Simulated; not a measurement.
Results of LDA (plane waves, PAW) for chalcopyrite CdSnP2.

Run with plane-wave cutoff 520 eV, 8×8×8 k mesh, Fermi–Dirac smearing 0.01 eV, scalar-relativistic PAW data made under PBE.

On both sides of the equilibrium volume: at 23.885 Å³/atom the pressure is 1.48 GPa and the direct gap at Γ 0.445 eV; at 24.860 Å³/atom they are -1.32 GPa and 0.263 eV. The fitted bulk modulus is 69.8 GPa.

**Question.** Work out the volume deformation potential of this gap and its pressure coefficient, in two ways.

**Answer.** a_V = dE_g/d ln V = (0.263 − 0.445)/ln(24.860/23.885) = -4.55 eV. Since dP = −B d ln V, dE_g/dP = −a_V/B = 65 meV/GPa. Straight from the pressures: (0.445 − 0.263)/(1.48 − (-1.32)) = 65 meV/GPa. At this level and over this range the gap at Γ widens under pressure.

Spin–orbit coupling is not included.

Note: the relaxation could not lower the start's symmetry, so the cell can be a saddle point above a distorted one.
